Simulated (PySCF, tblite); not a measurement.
# C₄H₉N: a rotation path, then NMR shifts and spin-spin couplings on frames, part 2 of 3

tblite 0.8.0 and PySCF 2.14.0. Atoms count from 0.

## 6. Spin-spin couplings: image 2, B3LYP/pcJ-1

Job settings and geometry (Å):

```
{"job": {"kind": "j", "xc": "B3LYP", "basis": "pcJ-1"}, "charge": 0, "multiplicity": 1}
C      1.604800    -0.615200    -0.393200
C      0.697300     0.185900     0.542300
C     -0.625500     0.492100    -0.132200
C     -1.824100    -0.207900     0.424100
N     -0.781100     1.266100    -1.110700
H      2.570200    -0.798100     0.073500
H      1.149700    -1.574000    -0.633200
H      1.769900    -0.075300    -1.323800
H      1.188400     1.128200     0.802200
H      0.529300    -0.376500     1.461900
H     -1.653100    -1.282900     0.439300
H     -1.994500     0.121800     1.448200
H     -2.700600     0.017100    -0.176000
H      0.068700     1.718300    -1.444600
```

Method: B3LYP/pcJ-1 indirect spin-spin coupling, non-relativistic, gas phase.

Output:

```text
coarse grid: 10992 points
cycle   1  E = -212.4911536429  dE =  3.519e-01  |g| = 5.452e-01  |ddm| = 2.811e+00
cycle   2  E = -212.4222677660  dE =  6.889e-02  |g| = 7.908e-01  |ddm| = 1.436e+00
cycle   3  E = -212.5578323192  dE = -1.356e-01  |g| = 1.573e-01  |ddm| = 9.099e-01
cycle   4  E = -212.5630308879  dE = -5.199e-03  |g| = 4.792e-02  |ddm| = 1.438e-01
cycle   5  E = -212.5635546830  dE = -5.238e-04  |g| = 4.876e-03  |ddm| = 4.582e-02
cycle   6  E = -212.5635591542  dE = -4.471e-06  |g| = 1.639e-03  |ddm| = 6.132e-03
final grid: 104176 points
cycle   7  E = -212.6034340487  dE = -9.140e-05  |g| = 7.058e-03  |ddm| = 2.238e-02
cycle   8  E = -212.6034287846  dE =  5.264e-06  |g| = 8.460e-03  |ddm| = 1.271e-02
cycle   9  E = -212.6034461098  dE = -1.733e-05  |g| = 4.860e-04  |ddm| = 6.956e-03
cycle  10  E = -212.6034460675  dE =  4.227e-08  |g| = 6.506e-04  |ddm| = 7.783e-04
cycle  11  E = -212.6034461596  dE = -9.210e-08  |g| = 6.488e-05  |ddm| = 5.077e-04
cycle  12  E = -212.6034461605  dE = -8.801e-10  |g| = 1.984e-05  |ddm| = 7.416e-05
converged SCF energy = -212.6034461605

Indirect spin-spin couplings (Hz)
  i      j    bonds     total        FC       PSO       DSO        SD
  0 C    1 C    1     32.623    32.583    -0.137     0.178         -
  0 C    2 C    2     -2.026    -1.859    -0.203     0.036         -
  0 C    3 C    3      0.268     0.234     0.073    -0.038         -
  0 C    4 N    3     -0.689    -0.694     0.036     0.012    -0.042
  0 C    5 H    1    133.479   131.720     1.174     0.585         -
  0 C    6 H    1    132.949   131.190     1.135     0.624         -
  0 C    7 H    1    135.005   133.267     1.100     0.637         -
  0 C    8 H    2     -5.313    -5.330     0.215    -0.199         -
  0 C    9 H    2     -3.834    -3.881     0.248    -0.201         -
  0 C   10 H    4     -1.012    -1.000    -0.036     0.024         -
  0 C   11 H    4     -0.851    -0.839     0.250    -0.262         -
  0 C   13 H    4     -1.246    -1.251    -0.104     0.110         -
  1 C    2 C    1     35.907    36.945    -1.299     0.261         -
  1 C    3 C    2     11.769    12.003    -0.231    -0.002         -
  1 C    4 N    2      3.522     3.021     0.525     0.027    -0.050
  1 C    5 H    2     -3.122    -3.155     0.223    -0.190         -
  1 C    6 H    2     -3.246    -3.268     0.186    -0.164         -
  1 C    7 H    2     -3.770    -3.843     0.238    -0.165         -
  1 C    8 H    1    132.642   130.825     0.953     0.864         -
  1 C    9 H    1    135.856   134.096     0.892     0.869         -
  1 C   10 H    3      1.251     1.279    -0.070     0.042         -
  1 C   11 H    3      0.841     0.864    -0.017    -0.006         -
  1 C   12 H    3      7.352     7.390     0.402    -0.440         -
  1 C   13 H    3      9.775     9.927    -0.209     0.057         -
  2 C    3 C    1     49.327    50.783    -1.686     0.230         -
  2 C    4 N    1     -6.837   -13.166     8.331    -0.066    -1.936
  2 C    5 H    3      9.982     9.977     0.373    -0.369         -
  2 C    6 H    3      2.028     1.959    -0.067     0.136         -
  2 C    7 H    3      2.461     2.559    -0.200     0.102         -
  2 C    8 H    2     -5.154    -5.068    -0.097     0.011         -
  2 C    9 H    2     -3.720    -3.447    -0.276     0.003         -
  2 C   10 H    2     -6.399    -6.271    -0.099    -0.029         -
  2 C   11 H    2     -7.203    -7.141    -0.033    -0.028         -
  2 C   12 H    2     -5.774    -5.381    -0.291    -0.102         -
  2 C   13 H    2     -6.851    -3.574    -2.643    -0.634         -
  3 C    4 N    2    -14.512   -14.839     0.338     0.020    -0.032
  3 C    6 H    4     -0.168    -0.157    -0.033     0.022         -
  3 C    8 H    3      2.350     2.384     0.321    -0.355         -
  3 C    9 H    3      2.802     2.757    -0.104     0.149         -
  3 C   10 H    1    128.983   127.023     1.285     0.675         -
  3 C   11 H    1    129.472   127.522     1.284     0.665         -
  3 C   12 H    1    139.230   137.671     0.901     0.657         -
  3 C   13 H    3     18.434    18.580     0.536    -0.681         -
  4 N    5 H    4     -0.499    -0.535    -0.134     0.151     0.018
  4 N    8 H    3     -1.198    -1.332     0.051     0.066     0.016
  4 N    9 H    3     -0.436    -0.624    -0.067     0.237     0.018
  4 N   10 H    3     -3.522    -3.755     0.027     0.187     0.019
  4 N   11 H    3     -2.806    -3.009     0.032     0.171     0.000
  4 N   12 H    3     -2.966    -3.266     0.303    -0.031     0.028
  4 N   13 H    1    -51.466   -49.784    -1.359    -0.257    -0.066
  5 H    6 H    2    -13.410   -13.480     2.818    -2.748         -
  5 H    7 H    2    -13.346   -13.430     2.791    -2.707         -
  5 H    8 H    3      4.602     4.713     0.357    -0.468         -
  5 H    9 H    3      3.644     3.758     0.438    -0.552         -
  5 H   10 H    5     -0.256    -0.199     0.677    -0.733         -
  5 H   11 H    5     -0.295    -0.238     0.981    -1.038         -
  5 H   12 H    5      0.164     0.228     1.298    -1.361         -
  6 H    7 H    2    -13.556   -13.645     2.654    -2.564         -
  6 H    8 H    3     16.490    16.587     2.766    -2.863         -
  6 H    9 H    3      4.568     4.668     0.339    -0.439         -
  7 H    8 H    3      4.592     4.673     0.447    -0.528         -
  7 H    9 H    3     15.981    16.070     2.757    -2.845         -
  8 H    9 H    2    -12.164   -12.315     2.362    -2.210         -
  8 H   11 H    4     -1.487    -1.413     0.522    -0.596         -
  8 H   12 H    4      0.943     1.033     1.642    -1.732         -
  8 H   13 H    4     -1.967    -1.856    -1.123     1.012         -
  9 H   11 H    4      0.169     0.151    -1.080     1.097         -
  9 H   12 H    4      1.487     1.535     1.593    -1.641         -
  9 H   13 H    4     -0.427    -0.265     1.814    -1.976         -
 10 H   11 H    2    -18.723   -18.879     2.734    -2.578         -
 10 H   12 H    2    -12.338   -12.422     2.824    -2.739         -
 10 H   13 H    4     -1.295    -1.070     1.958    -2.184         -
 11 H   12 H    2    -13.511   -13.600     2.808    -2.718         -
 11 H   13 H    4     -2.230    -2.010     1.929    -2.149         -
```

It took 12 s on 1 thread of AMD EPYC 9R45, shared host; peak memory 1.1 GiB.

Key values: J(C1,H8) 134.2 Hz, J(C0,H5) 133.8 Hz, J(C3,H10) 132.6 Hz (means over like pairs).

## 7. Shielding tensors: image 4, PBE0/pcSseg-1

Job settings and geometry (Å):

```
{"job": {"kind": "nmr", "xc": "PBE0", "basis": "pcSseg-1", "pop": false}, "charge": 0, "multiplicity": 1}
C      1.714400    -0.474900    -0.438100
C      0.655900     0.030500     0.540300
C     -0.646700     0.379500    -0.156100
C     -1.896300    -0.088300     0.522100
N     -0.762400     1.028600    -1.225900
H      2.648400    -0.684700     0.077600
H      1.371400    -1.388500    -0.919900
H      1.916300     0.262800    -1.212600
H      1.020300     0.932300     1.043300
H      0.472400    -0.723700     1.307400
H     -1.851200    -1.162400     0.692600
H     -1.995800     0.404300     1.488400
H     -2.759200     0.149700    -0.092500
H      0.111900     1.334500    -1.648700
```

Level: GIAO PBE0/pcSseg-1 NMR shielding, non-relativistic, gas phase.

Output:

```text
coarse grid: 10992 points
cycle   1  E = -212.2110249093  dE =  4.151e-01  |g| = 4.782e-01  |ddm| = 3.133e+00
cycle   2  E = -212.1679074503  dE =  4.312e-02  |g| = 6.675e-01  |ddm| = 1.184e+00
cycle   3  E = -212.2645864924  dE = -9.668e-02  |g| = 1.275e-01  |ddm| = 7.295e-01
cycle   4  E = -212.2682820000  dE = -3.696e-03  |g| = 2.862e-02  |ddm| = 1.161e-01
cycle   5  E = -212.2684705089  dE = -1.885e-04  |g| = 3.600e-03  |ddm| = 3.213e-02
cycle   6  E = -212.2684730882  dE = -2.579e-06  |g| = 1.146e-03  |ddm| = 4.580e-03
final grid: 104176 points
cycle   7  E = -212.2968476695  dE = -3.194e-05  |g| = 7.967e-03  |ddm| = 2.537e-02
cycle   8  E = -212.2968449908  dE =  2.679e-06  |g| = 8.706e-03  |ddm| = 1.482e-02
cycle   9  E = -212.2968639125  dE = -1.892e-05  |g| = 3.286e-04  |ddm| = 7.556e-03
cycle  10  E = -212.2968639229  dE = -1.038e-08  |g| = 2.654e-04  |ddm| = 4.364e-04
cycle  11  E = -212.2968639377  dE = -1.478e-08  |g| = 6.112e-05  |ddm| = 2.447e-04
cycle  12  E = -212.2968639385  dE = -7.733e-10  |g| = 1.974e-05  |ddm| = 6.298e-05
converged SCF energy = -212.2968639385

GIAO shielding tensors (ppm)
atom      isotropic    diamagn.    paramagn.     s11        s22        s33       span
  0 C      174.331     247.317     -72.985    164.116    173.025    185.854     21.738
  1 C      154.686     251.066     -96.380    144.052    145.550    174.455     30.403
  2 C        3.588     254.577    -250.989   -107.144    -12.766    130.675    237.818
  3 C      154.205     248.800     -94.595    129.097    145.538    187.980     58.884
  4 N      -65.585     324.422    -390.007   -358.475    -83.161    244.880    603.355
  5 H       30.659      29.116       1.543     26.339     27.941     37.696     11.357
  6 H       30.923      30.546       0.377     26.629     29.087     37.054     10.425
  7 H       30.488      31.356      -0.867     26.159     29.263     36.043      9.884
  8 H       29.782      31.450      -1.668     26.309     28.225     34.811      8.502
  9 H       29.680      32.746      -3.066     25.173     30.040     33.828      8.656
 10 H       29.761      30.082      -0.321     26.573     29.290     33.420      6.847
 11 H       29.505      29.223       0.283     26.564     28.371     33.581      7.017
 12 H       29.534      29.055       0.479     25.980     27.707     34.915      8.935
 13 H       21.369      35.276     -13.907     12.821     23.656     27.630     14.809
```

Run time: 4.4 s. Hardware: 1 thread of AMD EPYC 9R45, shared host; peak memory 0.65 GiB.

This run: δ C2 183.3, C3 32.7, C1 32.2, C0 12.6, H13 10.35, H11 2.21 ppm.

## 8. Indirect couplings: image 4, B3LYP/pcJ-1

The job, as its differences from that of step 7:

```diff
@@ -1,2 +1,2 @@
-{"job": {"kind": "nmr", "xc": "PBE0", "basis": "pcSseg-1", "pop": false}, "charge": 0, "multiplicity": 1}
+{"job": {"kind": "j", "xc": "B3LYP", "basis": "pcJ-1"}, "charge": 0, "multiplicity": 1}
 C      1.714400    -0.474900    -0.438100
```

Method: B3LYP/pcJ-1 indirect spin-spin coupling, non-relativistic, gas phase.

Output:

```text
coarse grid: 10992 points
cycle   1  E = -212.4901066853  dE =  3.554e-01  |g| = 5.476e-01  |ddm| = 2.817e+00
cycle   2  E = -212.4183640210  dE =  7.174e-02  |g| = 7.999e-01  |ddm| = 1.436e+00
cycle   3  E = -212.5572255840  dE = -1.389e-01  |g| = 1.600e-01  |ddm| = 9.183e-01
cycle   4  E = -212.5626606133  dE = -5.435e-03  |g| = 4.652e-02  |ddm| = 1.474e-01
cycle   5  E = -212.5631544809  dE = -4.939e-04  |g| = 4.684e-03  |ddm| = 4.595e-02
cycle   6  E = -212.5631585667  dE = -4.086e-06  |g| = 1.559e-03  |ddm| = 6.176e-03
final grid: 104176 points
cycle   7  E = -212.6034144233  dE = -8.894e-05  |g| = 6.771e-03  |ddm| = 2.021e-02
cycle   8  E = -212.6034097950  dE =  4.628e-06  |g| = 8.053e-03  |ddm| = 1.216e-02
cycle   9  E = -212.6034256026  dE = -1.581e-05  |g| = 4.748e-04  |ddm| = 6.621e-03
cycle  10  E = -212.6034255668  dE =  3.577e-08  |g| = 6.198e-04  |ddm| = 7.638e-04
cycle  11  E = -212.6034256501  dE = -8.329e-08  |g| = 7.044e-05  |ddm| = 4.950e-04
cycle  12  E = -212.6034256512  dE = -1.029e-09  |g| = 2.014e-05  |ddm| = 7.551e-05
cycle  13  E = -212.6034256512  dE = -8.885e-11  |g| = 3.469e-06  |ddm| = 1.979e-05
converged SCF energy = -212.6034256512

Indirect spin-spin couplings (Hz)
  i      j    bonds     total        FC       PSO       DSO        SD
  0 C    1 C    1     34.428    34.464    -0.215     0.178         -
  0 C    2 C    2     -1.536    -1.407    -0.157     0.028         -
  0 C    3 C    3      0.868     0.856     0.068    -0.057         -
  0 C    4 N    3      0.261     0.114     0.120     0.007     0.019
  0 C    5 H    1    133.573   131.788     1.197     0.587         -
  0 C    6 H    1    133.704   131.943     1.135     0.626         -
  0 C    7 H    1    132.527   130.698     1.180     0.649         -
  0 C    8 H    2     -5.215    -5.226     0.215    -0.204         -
  0 C    9 H    2     -2.959    -2.980     0.224    -0.203         -
  0 C   10 H    4     -0.592    -0.577     0.080    -0.096         -
  0 C   11 H    4     -0.479    -0.460     0.259    -0.278         -
  0 C   12 H    4      1.070     1.086     0.281    -0.296         -
  0 C   13 H    4     -0.828    -0.883    -0.202     0.258         -
  1 C    2 C    1     35.722    36.794    -1.332     0.261         -
  1 C    3 C    2     11.801    12.062    -0.260    -0.002         -
  1 C    4 N    2      3.342     2.867     0.504     0.027    -0.056
  1 C    5 H    2     -2.724    -2.752     0.223    -0.195         -
  1 C    6 H    2     -3.461    -3.470     0.169    -0.160         -
  1 C    7 H    2     -4.098    -4.218     0.289    -0.169         -
  1 C    8 H    1    130.609   128.722     1.026     0.861         -
  1 C    9 H    1    136.473   134.702     0.903     0.869         -
  1 C   10 H    3      1.527     1.547    -0.055     0.035         -
  1 C   11 H    3      0.639     0.662    -0.022    -0.002         -
  1 C   12 H    3      7.341     7.388     0.391    -0.438         -
  1 C   13 H    3      9.411     9.577    -0.203     0.036         -
  2 C    3 C    1     49.496    50.927    -1.660     0.229         -
  2 C    4 N    1     -6.765   -12.997     8.232    -0.066    -1.934
  2 C    5 H    3     10.448    10.477     0.344    -0.372         -
  2 C    6 H    3      2.105     2.045    -0.051     0.111         -
  2 C    7 H    3      2.228     2.471    -0.291     0.048         -
  2 C    8 H    2     -5.899    -5.967     0.024     0.044         -
  2 C    9 H    2     -4.011    -3.734    -0.288     0.011         -
  2 C   10 H    2     -6.136    -6.011    -0.086    -0.038         -
  2 C   11 H    2     -7.156    -7.108    -0.013    -0.035         -
  2 C   12 H    2     -5.846    -5.450    -0.296    -0.100         -
  2 C   13 H    2     -6.940    -3.704    -2.603    -0.634         -
  3 C    4 N    2    -14.673   -14.997     0.333     0.020    -0.029
  3 C    6 H    4     -0.158    -0.143     0.081    -0.095         -
  3 C    7 H    4     -0.196    -0.177     0.272    -0.290         -
  3 C    8 H    3      0.646     0.683     0.197    -0.234         -
  3 C    9 H    3      3.092     3.057    -0.114     0.149         -
  3 C   10 H    1    129.741   127.800     1.274     0.667         -
  3 C   11 H    1    128.885   126.925     1.299     0.661         -
  3 C   12 H    1    138.913   137.356     0.902     0.656         -
  3 C   13 H    3     18.667    18.815     0.533    -0.680         -
  4 N    5 H    4     -0.427    -0.499    -0.107     0.156     0.022
  4 N    8 H    3     -1.623    -1.616    -0.071     0.106    -0.042
  4 N    9 H    3     -0.644    -0.830    -0.068     0.236     0.018
  4 N   10 H    3     -3.456    -3.688     0.022     0.188     0.021
  4 N   11 H    3     -2.869    -3.077     0.039     0.169     0.000
  4 N   12 H    3     -3.091    -3.391     0.310    -0.035     0.026
  4 N   13 H    1    -51.797   -50.134    -1.321    -0.263    -0.078
  5 H    6 H    2    -13.363   -13.431     2.828    -2.760         -
  5 H    7 H    2    -13.899   -14.002     2.762    -2.660         -
  5 H    8 H    3      4.335     4.448     0.390    -0.503         -
  5 H    9 H    3      3.395     3.513     0.417    -0.535         -
  5 H   11 H    5     -0.190    -0.140     0.950    -1.000         -
  5 H   12 H    5      0.310     0.373     1.261    -1.324         -
  6 H    7 H    2    -13.352   -13.454     2.654    -2.551         -
  6 H    8 H    3     15.733    15.830     2.772    -2.869         -
  6 H    9 H    3      4.399     4.510     0.345    -0.456         -
  7 H    8 H    3      4.587     4.670     0.447    -0.529         -
  7 H    9 H    3     16.182    16.265     2.756    -2.838         -
  7 H   13 H    5     -0.261    -0.482    -3.099     3.321         -
  8 H    9 H    2    -14.901   -15.067     2.317    -2.152         -
  8 H   10 H    4     -0.451    -0.363     1.303    -1.391         -
  8 H   11 H    4     -1.529    -1.476    -0.146     0.093         -
  8 H   12 H    4     -0.449    -0.361     1.551    -1.638         -
  8 H   13 H    4     -2.673    -2.528    -0.197     0.052         -
  9 H   11 H    4     -0.296    -0.274    -0.578     0.556         -
  9 H   12 H    4      1.296     1.347     1.562    -1.612         -
  9 H   13 H    4     -0.553    -0.374     1.830    -2.009         -
 10 H   11 H    2    -18.507   -18.660     2.758    -2.605         -
 10 H   12 H    2    -12.178   -12.260     2.831    -2.750         -
 10 H   13 H    4     -1.153    -0.928     1.961    -2.187         -
 11 H   12 H    2    -13.918   -14.006     2.810    -2.722         -
 11 H   13 H    4     -2.233    -2.012     1.923    -2.143         -
```

Wall time 12 s (1 thread of AMD EPYC 9R45, shared host); peak memory 0.92 GiB.

In short: J(C1,H8) 133.5 Hz, J(C0,H5) 133.3 Hz, J(C3,H10) 132.5 Hz (means over like pairs).

## 9. NMR shieldings: image 6, PBE0/pcSseg-1

Job settings and geometry (Å):

```
{"job": {"kind": "nmr", "xc": "PBE0", "basis": "pcSseg-1", "pop": false}, "charge": 0, "multiplicity": 1}
C      1.790400    -0.325800    -0.444000
C      0.620400    -0.127700     0.514200
C     -0.665900     0.269000    -0.183900
C     -1.923100     0.042100     0.599600
N     -0.776500     0.774900    -1.328300
H      2.695100    -0.588400     0.098700
H      1.565800    -1.126500    -1.146800
H      1.992800     0.583800    -1.007200
H      0.858900     0.658000     1.238700
H      0.446400    -1.045200     1.081200
H     -1.992100    -0.996600     0.916900
H     -1.928400     0.669300     1.489600
H     -2.779700     0.292100    -0.019100
H      0.095400     0.920500    -1.831700
```

Method: GIAO PBE0/pcSseg-1 NMR shielding, non-relativistic, gas phase.

Output:

```text
coarse grid: 10992 points
cycle   1  E = -212.2127595857  dE =  4.193e-01  |g| = 4.787e-01  |ddm| = 3.147e+00
cycle   2  E = -212.1689748065  dE =  4.378e-02  |g| = 6.695e-01  |ddm| = 1.201e+00
cycle   3  E = -212.2664914785  dE = -9.752e-02  |g| = 1.277e-01  |ddm| = 7.545e-01
cycle   4  E = -212.2702032303  dE = -3.712e-03  |g| = 2.804e-02  |ddm| = 1.182e-01
cycle   5  E = -212.2703845001  dE = -1.813e-04  |g| = 3.478e-03  |ddm| = 3.315e-02
cycle   6  E = -212.2703869101  dE = -2.410e-06  |g| = 1.076e-03  |ddm| = 4.481e-03
final grid: 104176 points
cycle   7  E = -212.2984992126  dE = -3.178e-05  |g| = 7.721e-03  |ddm| = 2.525e-02
cycle   8  E = -212.2984968721  dE =  2.341e-06  |g| = 8.370e-03  |ddm| = 1.423e-02
cycle   9  E = -212.2985144879  dE = -1.762e-05  |g| = 2.613e-04  |ddm| = 7.245e-03
cycle  10  E = -212.2985144965  dE = -8.530e-09  |g| = 1.879e-04  |ddm| = 3.484e-04
cycle  11  E = -212.2985145038  dE = -7.332e-09  |g| = 6.066e-05  |ddm| = 1.813e-04
cycle  12  E = -212.2985145045  dE = -7.227e-10  |g| = 2.093e-05  |ddm| = 6.446e-05
converged SCF energy = -212.2985145045

GIAO shielding tensors (ppm)
atom      isotropic    diamagn.    paramagn.     s11        s22        s33       span
  0 C      176.709     247.845     -71.135    170.200    174.366    185.562     15.362
  1 C      153.978     251.651     -97.673    141.609    144.347    175.978     34.369
  2 C        5.447     254.275    -248.828   -104.798     -9.734    130.873    235.671
  3 C      155.401     248.804     -93.402    130.958    145.472    189.773     58.815
  4 N      -65.489     324.880    -390.369   -371.748    -74.152    249.434    621.181
  5 H       30.599      29.022       1.577     26.139     28.161     37.498     11.358
  6 H       31.020      30.788       0.232     27.010     28.577     37.473     10.462
  7 H       30.547      31.391      -0.844     26.389     28.851     36.400     10.012
  8 H       29.684      31.700      -2.016     25.526     29.126     34.399      8.873
  9 H       29.642      32.587      -2.945     24.723     30.236     33.968      9.245
 10 H       29.841      29.896      -0.055     26.485     29.272     33.766      7.281
 11 H       29.535      29.337       0.197     26.471     28.473     33.660      7.188
 12 H       29.389      29.025       0.364     25.716     27.754     34.698      8.982
 13 H       21.167      35.523     -14.355     12.692     23.057     27.753     15.061
```

It took 4.3 s on 1 thread of AMD EPYC 9R45, shared host; peak memory 0.65 GiB.

Key values: δ C2 181.5, C1 32.9, C3 31.5, C0 10.2, H13 10.55, H12 2.33 ppm.

(Part 2 of 3 ends here.)
